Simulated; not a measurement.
## Lattice constants (Å) in related cells

A. GaAs (zinc blende, F-43m)
B. AlAs (zinc blende, F-43m)

Computed with an electronic-structure code (plane waves, PAW), the program's default PAW set. Each column's cells are at rest at that level. The structures are the rest points that the relaxations reached, not proven lowest. Distinct lengths of the conventional cell; for sheets those of the run's cell.

```tsv
cell	PBE
A	5.746
B	5.728
```

With PBE the first length of A exceeds that of B by 0.018 Å.

The program is a code for electronic structure.
